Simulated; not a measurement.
C3H4O2 can be A, `O=CCC=O`, or B, `O=C/C=C\O`.

Isolated molecules relaxed with PBE0-D4/def2-TZVP; ΔE leaves out vibrations. CCSD(T)/CBS adds triple-zeta CCSD(T) − MP2 to the extrapolated MP2 energy (def2 sets, frozen cores). Functionals use def2-TZVPP. Each species was taken in one conformer, which may not be the lowest.

Task: Which is lower in electronic energy at CCSD(T)/CBS, and by how much? (Estimate.)

Result: The calculation gave: B, by 6.9 kcal/mol.

Task: Give E(B) − E(A) in kcal/mol with PBE0-D4, CCSD(T)/def2-TZVPP, B2PLYP, BLYP-D4, CCSD/def2-TZVPP, r2SCAN-D4, LDA (SPW92). (Best estimate.)

Result: the program gave: PBE0-D4 -10.0, CCSD(T)/def2-TZVPP -5.9, B2PLYP -7.8, BLYP-D4 -9.6, CCSD/def2-TZVPP -4.1, r2SCAN-D4 -11.2, LDA (SPW92) -18.6. None reverses the order clearly.

Task: Does the order hold for the free energy at 298.15 K (harmonic terms from PBE0-D4)? (Best estimate.)

Result: the program gave: Yes: G(B) − G(A) = -4.0 kcal/mol, for one conformer each. Modes under 60 cm⁻¹, often nearly free rotors, make the harmonic entropy too high.

Largest T1 diagnostic: 0.018.

From PBE to PBE0 (25 % exact exchange), in def2-TZVPP and without D4, E(B) − E(A) moves by +1.2 kcal/mol. At CCSD(T), def2-SVP lies +3.3 kcal/mol from the extrapolated value and def2-TZVPP +0.9 kcal/mol.

Wall times of runs on species here (9 atoms): BLYP-D4/def2-TZVPP single point (2 runs), 1.5 to 3.1 s each; r2SCAN-D4/def2-TZVPP single point (2 runs), 3 to 6.5 s each; PBE0-D4/def2-TZVP relaxation (2 runs), 21 s to 2.1 min each; PBE0-D4/def2-TZVP vibrational analysis (2 runs), 84 s to 5.7 min each. They ran on 2 threads (processor not recorded). The program was a development build.
